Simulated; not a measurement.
The input, for the program:

```yaml
crystal:
  periodic: [false, false, false]
  atoms:
    - {symbol: O, position_ang: [-1.239876, -0.025232, 0.000000]}
    - {symbol: H, position_ang: [-1.489186, 0.901344, 0.000000]}
    - {symbol: H, position_ang: [0.076124, -0.025232, 0.000000]}
    - {symbol: F, position_ang: [1.119124, -0.025232, 0.000000]}
basis:
  gaussian: {orbitals: STO-3G}
magnetization: {spin_polarized: false, initial_magnetization: 1}
correlation: {method: fic_mrcisd_q_relaxed, electrons: all, active_space: {window: {electrons: 7, orbitals: 6}}}
scf: {lower_state_search: off}
```

```sh
$ dft run in.yaml --threads 1 --pin off --events-out ev --progress --plain --max-ram 2393MiB
```

Output:

```
these checks for a lower state are left out or cut short: stability, starts, cluster_reference, orbital_swaps, neighbouring_geometries, increment
157 factors; integrals over basis functions are off by at most 1.7e-5 eV
mean field evaluation 1: about -4703.3115 eV, gradient 1.9e1 eV
mean field evaluation 2: about -4703.3575 eV, gradient 1.9e1 eV
mean field evaluation 4: about -4704.4642 eV, gradient 1.4e1 eV
mean field evaluation 8: about -4705.1780 eV, gradient 3.9e0 eV
mean field evaluation 16: about -4705.2293 eV, gradient 1.5e-6 eV
mean field -4705.22926436 eV, -172.9139861461 hartree, gradient 1.5e-6 eV, S^2 0.750000; 0 other end points of the search recorded, 0 dependent functions left out
reference -4705.22926436 eV, -172.9139861461 hartree; 10, 9 occupied and 2, 3 virtual orbitals, 157 factors
state -4706.86108579 eV, -172.9739544776 hartree
contracted CI cycle   1: correlation 0.00000000 eV, 0.0000000000 hartree, residual 2.71e0 eV
contracted CI cycle   2: correlation -0.08483578 eV, -0.0031176574 hartree, residual 7.24e-1 eV
contracted CI cycle   3: correlation -0.09017022 eV, -0.0033136946 hartree, residual 2.30e-1 eV
contracted CI cycle   4: correlation -0.09101747 eV, -0.0033448304 hartree, residual 1.45e-1 eV
contracted CI cycle   5: correlation -0.09131305 eV, -0.0033556926 hartree, residual 5.33e-2 eV
contracted CI cycle   6: correlation -0.09134895 eV, -0.0033570120 hartree, residual 1.94e-2 eV
contracted CI cycle   7: correlation -0.09135776 eV, -0.0033573356 hartree, residual 1.30e-2 eV
contracted CI cycle   8: correlation -0.09136115 eV, -0.0033574603 hartree, residual 6.91e-3 eV
contracted CI cycle   9: correlation -0.09136205 eV, -0.0033574933 hartree, residual 4.09e-3 eV
contracted CI cycle  10: correlation -0.09136246 eV, -0.0033575086 hartree, residual 3.05e-3 eV
contracted CI cycle  11: correlation -0.09136264 eV, -0.0033575149 hartree, residual 1.69e-3 eV
state -4706.86108579 eV, -172.9739544776 hartree; corrected -4706.95260904 eV, -172.9773178951 hartree
Total energy: -4706.95260904 eV, -172.9773178951 hartree
Checks for a lower state left out: stability, starts, cluster_reference, orbital_swaps, neighbouring_geometries, increment
```

Natural occupations: 1.9969 1.9734 1.9529 1.0032 0.0459 0.0276.

Ran on 1 thread of Arm Neoverse V1, shared host: 0.66 s wall, 0.15 GiB peak host memory.
